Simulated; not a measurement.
A run for the program: R-CCSD(T)/aug-cc-pVQZ on NH3 (SMILES N).

Input:
```yaml
crystal:
  periodic: [false, false, false]
  atoms:
    - {symbol: N, position_ang: [-0.42133498, -0.26168957, 3.75008473]}
    - {symbol: H, position_ang: [-0.98012920, -0.89287504, 4.32135206]}
    - {symbol: H, position_ang: [0.54361006, -0.29548848, 4.07226245]}
    - {symbol: H, position_ang: [-0.75554034, 0.68953921, 3.88982541]}
basis:
  gaussian:
    orbitals: aug-cc-pVQZ
magnetization: {spin_polarized: false}
correlation: {method: ccsd_t, electrons: outside_noble_gas}
scf: {lower_state_search: off}
```

It printed:

```
WARN dft: RAYON_NUM_THREADS=1 ignored (pool sized by the plan → 1); use --threads N
Functional definition: HF
these checks for a lower state are left out or cut short: stability, starts, cluster_reference, orbital_swaps, neighbouring_geometries, increment
integrals: 1.07 GiB planned
1276 factors; integrals over basis functions are off by at most 8.4e-4 eV
mean field: 0.53 GiB planned
mean field evaluation 1: about -1527.9112 eV, gradient 3.2e1 eV
mean field evaluation 2: about -1527.9110 eV, gradient 3.2e1 eV
mean field evaluation 4: about -1529.9044 eV, gradient 1.6e0 eV
mean field evaluation 8: about -1529.9165 eV, gradient 7.5e-4 eV
mean field -1529.91647157 eV, -56.2233933155 hartree, gradient 9.2e-7 eV, S^2 0.000000; 0 other end points of the search recorded, 0 dependent functions left out
1 core orbitals not correlated
reference -1529.91647157 eV, -56.2233933155 hartree; 4, 4 occupied and 213, 213 virtual orbitals, 1276 factors
second order -6.91251696 eV of doubles, -0.00000000 eV of singles
coupled cluster: 1.15 GiB planned
cycle   1  -6.99147218 eV  change   -7.9e-2 eV  update   4.3e-2
cycle   2  -7.13236158 eV  change   -1.4e-1 eV  update   1.2e-2
cycle   3  -7.15830920 eV  change   -2.6e-2 eV  update   5.1e-3
cycle   4  -7.15699268 eV  change    1.3e-3 eV  update   1.2e-3
cycle   5  -7.15711243 eV  change   -1.2e-4 eV  update   5.1e-4
cycle   6  -7.15715763 eV  change   -4.5e-5 eV  update   1.4e-4
cycle   7  -7.15709699 eV  change    6.1e-5 eV  update   5.1e-5
cycle   8  -7.15708887 eV  change    8.1e-6 eV  update   2.0e-5
cycle   9  -7.15709009 eV  change   -1.2e-6 eV  update   7.5e-6
perturbative correction -0.24490074 eV, -0.0089999363 hartree
Total energy: -1537.31846240 eV, -56.4954114615 hartree
Checks for a lower state left out: stability, starts, cluster_reference, orbital_swaps, neighbouring_geometries, increment
```

Self-consistency was reached.

Cost: roughly 4 core-minutes.
